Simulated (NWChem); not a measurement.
# One shape, several levels: C2H2FN (fluoroacetonitrile)

We compute a comparison of 6 runs (HF/STO-3G, PBE/def2-SVP, B3LYP/6-31G*, B3LYP/cc-pVDZ, r2SCAN/def2-SVP) of C2H2FN (fluoroacetonitrile). 

The results are computed with NWChem 7.3.0.

1 further run of the same task is left out (set aside as unsound or not needed).

## Step 1: The molecule

The species is C2H2FN (6 atoms), meant as a singlet with charge 0. SMILES: `N#CCF`. The coordinates come from a PBE0-D4/def2-TZVP relaxation.

Bond lengths: N1–C2 1.148 Å, C2–C3 1.461 Å, C3–F4 1.369 Å, C3–H5 1.094 Å, C3–H6 1.094 Å. Angles: N1–C2–C3 178.6°, C2–C3–F4 110.8°, C2–C3–H5 109.3°, C2–C3–H6 109.3°, F4–C3–H5 109.1°, F4–C3–H6 109.1°, H5–C3–H6 109.3°.

## Step 2: Energy and gradient at HF/STO-3G (run 1)

Contents of a.nw:

```
start a
title "C2H2FN hf"
memory 2200 mb
geometry units angstrom noautosym nocenter noautoz
  N       -1.529900      -1.437900       0.378100
  C       -0.705300      -0.665400       0.173900
  C        0.326600       0.340600      -0.065100
  F        1.299700      -0.150000      -0.893200
  H        0.778700       0.627700       0.888400
  H       -0.127700       1.220900      -0.528300
end
basis spherical bse
  * library STO-3G
end
scf
  thresh 1e-08
  maxiter 80
end
task scf gradient
```

On the command line:

```bash
$ nwchem a.nw > a.out
```

Log:

```text
[...]
  functions       =    22
[...]
  wavefunction    = RHF
[...]
         Total SCF energy =   -227.708880992353
      One-electron energy =   -512.714741733536
      Two-electron energy =    184.787895352811
 Nuclear repulsion energy =    100.217965388371
        Time for solution =      0.3s
[...]
                         RHF ENERGY GRADIENTS
    atom               coordinates                        gradient
                 x          y          z           x          y          z
   1 N      -2.891092  -2.717237   0.714505    0.014496   0.015299  -0.002867
   2 C      -1.332824  -1.257424   0.328623    0.013699   0.006889  -0.005883
   3 C       0.617185   0.643641  -0.123021   -0.015032  -0.018864   0.001682
   4 F       2.456077  -0.283459  -1.687903   -0.018699   0.008561   0.015541
   5 H       1.471530   1.186181   1.678833    0.000847  -0.004675  -0.007223
   6 H      -0.241318   2.307166  -0.998342    0.004688  -0.007209  -0.001250
[...]
```

Run time: 0.94 s. Hardware: 1 thread of AMD EPYC 9R45 (Zen 5), shared host; peak memory 0.1 GiB.

## Step 3: Energy and forces at PBE/def2-SVP (run 2)

Contents of c2h2fn.nw:

```
start c2h2fn
title "C2H2FN PBE"
memory stack 880 mb heap 220 mb global 1100 mb
geometry units angstroms noautosym nocenter noautoz
N    -1.529900   -1.437900    0.378100
C    -0.705300   -0.665400    0.173900
C     0.326600    0.340600   -0.065100
F     1.299700   -0.150000   -0.893200
H     0.778700    0.627700    0.888400
H    -0.127700    1.220900   -0.528300
end
basis "ao basis" spherical bse
* library def2-SVP
end
dft
xc xpbe96 cpbe96
mult 1
grid xfine
convergence energy 1e-08
iterations 100
mulliken
print low
end
task dft gradient
```

On the command line:

```bash
$ nwchem c2h2fn.nw > c2h2fn.out
```

Log:

```text
[...]
 d= 0,ls=0.0,diis     1   -231.4031643109 -3.32D+02  3.44D-02  1.08D+00     0.8
[...]
 d= 0,ls=0.0,diis    11   -231.5368075744 -7.36D-09  5.60D-07  1.88D-09     7.5
         Total DFT energy =     -231.536807574438
      One electron energy =     -515.069802458759
           Coulomb energy =      211.936690864285
    Exchange-Corr. energy =      -28.621661368335
 Nuclear repulsion energy =      100.217965388371
[...]
      Total Density - Mulliken Population Analysis
     ---------------------------------------------
    Atom       Charge   Shell Charges
 -----------   ------   -------------------------------------------------------
    1 N    7     6.96   1.99  1.10  0.50  2.22  1.11  0.03
    2 C    6     6.26   1.99  0.96  0.23  2.07  0.98  0.04
    3 C    6     5.69   1.98  0.93 -0.00  2.07  0.63  0.07
    4 F    9     9.21   1.99  1.14  0.79  3.34  1.95  0.01
    5 H    1     0.94   0.74  0.17  0.02
    6 H    1     0.94   0.74  0.17  0.02
[...]
                         DFT ENERGY GRADIENTS
    atom               coordinates                        gradient
                 x          y          z           x          y          z
   1 N      -2.891092  -2.717237   0.714505    0.037432   0.036412  -0.008704
   2 C      -1.332824  -1.257424   0.328623   -0.030541  -0.032974   0.005734
   3 C       0.617185   0.643641  -0.123021   -0.002488   0.008947   0.005313
   4 F       2.456077  -0.283459  -1.687903   -0.007019   0.002746   0.005635
   5 H       1.471530   1.186181   1.678833   -0.003574  -0.004362  -0.011610
   6 H      -0.241318   2.307166  -0.998342    0.006191  -0.010768   0.003632
 Task  times  cpu:        8.9s     wall:        8.9s
 Total times  cpu:        8.9s     wall:        8.9s
```

Run time: 9.6 s. Hardware: 1 thread of AMD EPYC 9R45 (Zen 5), shared host; peak memory 0.13 GiB.

Runs 3 to 5 aren't shown in full; the table further down has their settings and results.

## Step 4: Energy and forces at r2SCAN/def2-SVP (run 6)

Contents of test.nw:

```
start test
title "C2H2FN r2SCAN"
memory total 2200 mb
geometry units angstroms noautosym nocenter noautoz
  N     -1.529900    -1.437900     0.378100
  C     -0.705300    -0.665400     0.173900
  C      0.326600     0.340600    -0.065100
  F      1.299700    -0.150000    -0.893200
  H      0.778700     0.627700     0.888400
  H     -0.127700     1.220900    -0.528300
end
basis spherical bse
  * library def2-SVP
end
dft
  xc r2scan
  grid xfine
  convergence energy 1e-08
  iterations 100
  mulliken
  noprint "final vectors analysis"
end
task dft gradient
```

On the command line:

```bash
$ nwchem test.nw > test.out
```

Log:

```text
[...]
          Wavefunction type:  closed shell.
          No. of atoms     :     6
          No. of electrons :    30
[...]
          Charge           :     0
          Spin multiplicity:     1
[...]
          AO basis - number of functions:    66
[...]
              XC Information
              --------------
                      r^2SCAN Method XC Functional
               r^2SCAN metaGGA Exchange Functional  1.000
                     r^2SCAN Correlation Potential  1.000
[...]
 d= 0,ls=0.0,diis     1   -231.5479776218 -3.32D+02  2.92D-02  9.59D-01     1.0
[...]
 d= 0,ls=0.0,diis    11   -231.6688774324 -2.44D-09  3.19D-07  6.36D-10     9.6
         Total DFT energy =     -231.668877432366
      One electron energy =     -515.000536034741
           Coulomb energy =      211.872487040249
    Exchange-Corr. energy =      -28.758793826245
 Nuclear repulsion energy =      100.217965388371
[...]
      Total Density - Mulliken Population Analysis
     ---------------------------------------------
    Atom       Charge   Shell Charges
 -----------   ------   -------------------------------------------------------
    1 N    7     7.02   1.99  1.09  0.54  2.21  1.15  0.03
    2 C    6     6.24   1.99  0.96  0.24  2.04  0.97  0.04
    3 C    6     5.64   1.99  0.93  0.01  2.04  0.60  0.07
    4 F    9     9.25   1.99  1.14  0.80  3.34  1.98  0.01
    5 H    1     0.93   0.75  0.15  0.03
    6 H    1     0.93   0.75  0.15  0.03
[...]
  wavefunction    = closed shell
                         DFT ENERGY GRADIENTS
    atom               coordinates                        gradient
                 x          y          z           x          y          z
   1 N      -2.891092  -2.717237   0.714505    0.022968   0.022536  -0.005259
   2 C      -1.332824  -1.257424   0.328623   -0.019451  -0.020965   0.003666
   3 C       0.617185   0.643641  -0.123021   -0.002945   0.005478   0.004153
   4 F       2.456077  -0.283459  -1.687903   -0.002237   0.001004   0.001845
   5 H       1.471530   1.186181   1.678833   -0.001798  -0.002297  -0.006303
   6 H      -0.241318   2.307166  -0.998342    0.003463  -0.005755   0.001898
[...]
```

Run time: 13 s. Hardware: 1 thread of AMD EPYC 9R45 (Zen 5), shared host; peak memory 0.13 GiB.

## Step 5: All runs side by side

| run | level | iteration cap | module | energy (Eh) | dipole moment (D) | HOMO energy (eV) | LUMO energy (eV) | wall time |
| --- | --- | --- | --- | --- | --- | --- | --- | --- |
| 1 | HF/STO-3G | 80 | scf | -227.708881 | 2.61 | -11.34 | 8.85 | 0.94 s |
| 2 | PBE/def2-SVP | 100 | dft | -231.536808 | – | – | – | 9.6 s |
| 3 | B3LYP/6-31G* (spherical functions) | 100 | dft | -231.961774 | 3.08 | -9.33 | -0.26 | 9.3 s |
| 4 | B3LYP/6-31G* (Cartesian functions) | 100 | dft | -231.966307 | 3.09 | -9.33 | -0.27 | 10 s |
| 5 | B3LYP/cc-pVDZ | 100 | dft | -231.982040 | 3.02 | -9.38 | -0.35 | 14 s |
| 6 | r2SCAN/def2-SVP | 100 | dft | -231.668877 | 3.14 | – | – | 13 s |

## Step 6: Results

| quantity | value |
| --- | --- |
| run 6: total energy | -231.66888 Eh |
| run 6: dipole moment | 3.14 D |
| run 6: largest force on an atom | 1.677 eV/Å |

What this shows: Over runs 1, 3, 4, 5, 6 the dipole moment (its size) runs from 2.61 D (HF/STO-3G) to 3.14 D (r2SCAN/def2-SVP). The two ends differ in method and basis. Over runs 1, 3, 4, 5 the HOMO–LUMO gap runs from 9.04 eV (B3LYP/cc-pVDZ) to 20.20 eV (HF/STO-3G). Totals of different functionals can't be ranked against each other. In run 1 the basis is minimal, so the values are rough. All runs together took 57 s, the longest 14 s.
